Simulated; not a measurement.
# doublet CHF+: levels of theory compared

Aim: a comparison of 4 runs (U-wB97X/STO-3G, UBLYP/STO-3G, RPA@PBE/STO-3G, UCCSDT(Q)/STO-3G) of doublet CHF+. 

The calculation is run with an electronic-structure code.

55 further runs of the same task are left out: 6 that didn't finish, 49 set aside as unsound or not needed.

## (1) Starting point

CHF+ has 3 atoms, charge +1, and is taken as a doublet. SMILES of the parent species: `[CH]F`. The shape is that of a GFN2-xTB optimisation. That shape belongs to the parent species and isn't relaxed for this state.

Bond lengths: C1–F2 1.316 Å, C1–H3 1.069 Å. Angles: F2–C1–H3 121.3°.

## (2) A single-point energy at U-wB97X/STO-3G (run 1)

job.yaml reads:

```yaml
basis:
  gaussian:
    orbitals: STO-3G
crystal:
  periodic: [false, false, false]
  atoms:
    - {symbol: C, position_ang: [-0.128130, -0.359190, -0.106370]}
    - {symbol: F, position_ang: [0.969610, -0.011280, 0.530170]}
    - {symbol: H, position_ang: [-0.841470, 0.370470, -0.423800]}
hamiltonian:
  xc: {name: wB97X}
total_charge: 1
magnetization:
  spin_polarized: true
  initial_magnetization: 1
accuracy: high
```

Command:

```
$ dft run job.yaml --threads 1 --pin off --max-ram 2610MiB --events-out events.jsonl --progress --plain --runs-dir runs
```

Standard output:

```text
Warning: RAYON_NUM_THREADS=1 ignored (pool sized by the plan → 1); use --threads N
Functional definition: wB97X
  name "wB97X"
  parameter omega = 0.3/bohr
  parameter cx = 0.157706
  parameter cx1 = 0.726479
  parameter cx2 = 1.04760
  parameter cx3 = -5.70635
  parameter cx4 = 13.2794
  parameter css1 = -4.33879
  parameter css2 = 18.2308
  parameter css3 = -31.7430
  parameter css4 = 17.2901
  parameter cos1 = 2.37031
  parameter cos2 = -11.3995
  parameter cos3 = 6.58405
  parameter cos4 = -3.78132
  exchange = spin_sum(e_x_unif_sr(omega)*poly(b97_u_x, 1 - cx, cx1, cx2, cx3, cx4)) + cx*exact_x_sr(omega)
      + exact_x_lr(omega)
  correlation = spin_sum(e_c_pw_same_spin*poly(b97_u_same, 1, css1, css2, css3, css4))
      + integral(e_c_pw_opposite_spin*poly(b97_u_opposite, 1, cos1, cos2, cos3, cos4))
167 factors; integrals over basis functions are off by at most 2.4e-8 eV
93 factors; integrals over basis functions are off by at most 6.4e-10 eV
mean field evaluation 1: about -3700.5816 eV, gradient 2.4e1 eV
mean field evaluation 2: about -3691.5936 eV, gradient 5.6e1 eV
mean field evaluation 4: about -3705.2477 eV, gradient 6.0e-1 eV
mean field evaluation 8: about -3705.2287 eV, gradient 5.0e-2 eV
mean field evaluation 16: about -3705.2288 eV, gradient 1.3e-5 eV
mean field -3705.22878213 eV, -136.1646462489 hartree, gradient 2.6e-8 eV, S^2 0.755869; 0 other end points of the search recorded, 0 dependent functions left out
reference -3705.22878130 eV, -136.1646462184 hartree; 8, 7 occupied and 3, 4 virtual orbitals, 167 factors
Total energy: -3705.22878130 eV, -136.1646462184 hartree
```

Run time: 4.2 s. Hardware: 1 thread of Arm Neoverse V1, shared host; peak memory 0.24 GiB.

## (3) The energy at UBLYP/STO-3G (run 2)

in.yaml reads:

```yaml
crystal:
  periodic: [false, false, false]
  atoms:
    - {symbol: C, position_ang: [-0.128130, -0.359190, -0.106370]}
    - {symbol: F, position_ang: [0.969610, -0.011280, 0.530170]}
    - {symbol: H, position_ang: [-0.841470, 0.370470, -0.423800]}
basis:
  gaussian:
    orbitals: STO-3G
total_charge: 1
magnetization:
  spin_polarized: true
  initial_magnetization: 1
hamiltonian:
  xc: {name: BLYP}
accuracy: high
```

Command:

```
$ dft run in.yaml --threads 1 --pin off --max-ram 2610MiB --events-out events.jsonl --progress --plain --runs-dir runs
```

Standard output:

```text
Warning: RAYON_NUM_THREADS=1 ignored (pool sized by the plan → 1); use --threads N
Functional definition: BLYP
  name "BLYP"
  parameter beta = 0.0042
  parameter a = 0.04918
  parameter b = 0.132
  parameter c = 0.2533
  parameter d = 0.349
  exchange = b88_x(beta = beta)
  correlation = lyp_c(a = a, b = b, c = c, d = d)
167 factors; integrals over basis functions are off by at most 2.4e-8 eV
mean field evaluation 1: about -3701.3192 eV, gradient 2.2e1 eV
mean field evaluation 2: about -3633.1534 eV, gradient 1.1e2 eV
mean field evaluation 4: about -3704.7535 eV, gradient 1.2e0 eV
mean field evaluation 8: about -3704.7152 eV, gradient 2.1e-2 eV
mean field evaluation 16: about -3704.7153 eV, gradient 2.9e-7 eV
mean field -3704.71525156 eV, -136.1457743488 hartree, gradient 3.5e-8 eV, S^2 0.752239; 0 other end points of the search recorded, 0 dependent functions left out
reference -3704.71527521 eV, -136.1457752178 hartree; 8, 7 occupied and 3, 4 virtual orbitals, 167 factors
Total energy: -3704.71527521 eV, -136.1457752178 hartree
```

It took 0.68 s on 1 thread of Arm Neoverse V1, shared host; peak memory 0.095 GiB.

Run 3 isn't shown in full; the table further down has it.

## (4) A single-point energy at UCCSDT(Q)/STO-3G (run 4)

input.yaml reads:

```yaml
crystal:
  periodic: [false, false, false]
  atoms:
    - {symbol: C, position_ang: [-0.128130, -0.359190, -0.106370]}
    - {symbol: F, position_ang: [0.969610, -0.011280, 0.530170]}
    - {symbol: H, position_ang: [-0.841470, 0.370470, -0.423800]}
basis:
  gaussian:
    orbitals: STO-3G
total_charge: 1
magnetization:
  spin_polarized: true
  initial_magnetization: 1
correlation:
  method: ccsdt_q
  frozen_orbitals: {C: 1, F: 1, H: 0}
accuracy: high
scf:
  omitted_lower_state_checks: [cluster_reference, increment]
```

Command:

```
$ dft run input.yaml --threads 1 --pin off --max-ram 2610MiB --events-out events.jsonl --progress --plain --runs-dir runs
```

Standard output, shortened:

```text
Warning: RAYON_NUM_THREADS=1 ignored (pool sized by the plan → 1); use --threads N
Functional definition: HF
  name "HF"
[...]
167 factors; integrals over basis functions are off by at most 2.4e-8 eV
[...]
mean field -3690.17679613 eV, -135.6114959661 hartree, gradient 2.2e-8 eV, S^2 0.764609; 3 other end points of the search recorded, 0 dependent functions left out
2 core orbitals not correlated: weight in the atoms' cores, before any rotation towards them, 1.000 or more for the frozen orbitals, at most 0.000 for the correlated occupied ones
reference -3690.17679613 eV, -135.6114959661 hartree; 6, 5 occupied and 3, 4 virtual orbitals, 167 factors
second order -2.24162346 eV of doubles, -0.00000000 eV of singles
cycle   1  -2.31239214 eV  change   -7.1e-2 eV  update   1.4e-1
[...]
cycle  33  -3.06782110 eV  change   6.3e-10 eV  update  3.3e-10
perturbative correction -0.00106865 eV, -0.0000392721 hartree
Total energy: -3693.24568588 eV, -135.7242755841 hartree
Checks for a lower state left out: cluster_reference, increment
```

It took 1.9 s on 1 thread of Arm Neoverse V1, shared host; peak memory 0.094 GiB.

## (5) Overview of the runs

```csv
run,level,frozen core orbitals,energy (Eh),⟨S²⟩,wall time
1,U-wB97X/STO-3G,–,-136.164646,0.756,4.2 s
2,UBLYP/STO-3G,–,-136.145775,0.752,0.68 s
3,RPA@PBE/STO-3G,2,-135.778647,0.753,0.88 s
4,UCCSDT(Q)/STO-3G,2,-135.724276,0.765,1.9 s
```

## (6) Summary of results

| quantity | value |
| --- | --- |
| run 4: total energy | -135.72428 Eh |
| run 4: correlation energy (2 core orbitals frozen) | -112.8 mEh |
| run 4: ⟨S²⟩ of the reference determinant | 0.765 |
| run 4: T1 diagnostic | 0.039 |

Totals of different functionals can't be ranked against each other. In runs 1, 2, 3, 4 the basis is minimal, so the values are rough. All runs together took 7.7 s, the longest 4.2 s.
